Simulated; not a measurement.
in.yaml

```yaml
crystal:
  periodic: [false, false, false]
  atoms:
    - {symbol: Li, position_ang: [0.000000, 0.000000, 0.000000]}
    - {symbol: Be, position_ang: [0.000000, 0.000000, 2.663000]}
basis:
  gaussian: {orbitals: aug-cc-pVTZ}
total_charge: -1
magnetization: {spin_polarized: true, initial_magnetization: 0}
hamiltonian: {xc: hf}
output: {orbitals: {seedname: orbitals}}
```

```sh
$ dft run in.yaml --threads 1 --pin off --events-out ev --progress --plain --max-ram 2393MiB
```

Task: Roughly how long does this take on 1 thread of Arm Neoverse V2, shared host, and how much host memory?

Result: 1.1 s wall and 0.1 GiB.

```
399 factors; their error is unknown
mean field evaluation 1: about -597.2474 eV, gradient 4.6e0 eV
mean field evaluation 2: about -598.4302 eV, gradient 1.6e0 eV
mean field evaluation 4: about -598.5367 eV, gradient 3.0e-1 eV
mean field evaluation 8: about -598.5290 eV, gradient 1.1e-1 eV
mean field evaluation 16: about -598.6663 eV, gradient 8.9e-1 eV
mean field evaluation 32: about -599.0227 eV, gradient 1.1e0 eV
mean field evaluation 64: about -599.1768 eV, gradient 1.4e-1 eV
mean field evaluation 96: about -598.2715 eV, gradient 5.8e-1 eV
mean field evaluation 128: about -598.5539 eV, gradient 5.2e-2 eV
mean field -599.18593052 eV, -22.0196768038 hartree, gradient 7.0e-6 eV, S^2 0.939797; 3 other end points of the search recorded, 0 dependent functions left out
reference -599.18593052 eV, -22.0196768038 hartree; 4, 4 occupied and 88, 88 virtual orbitals, 399 factors
Total energy: -599.18593052 eV, -22.0196768038 hartree
```
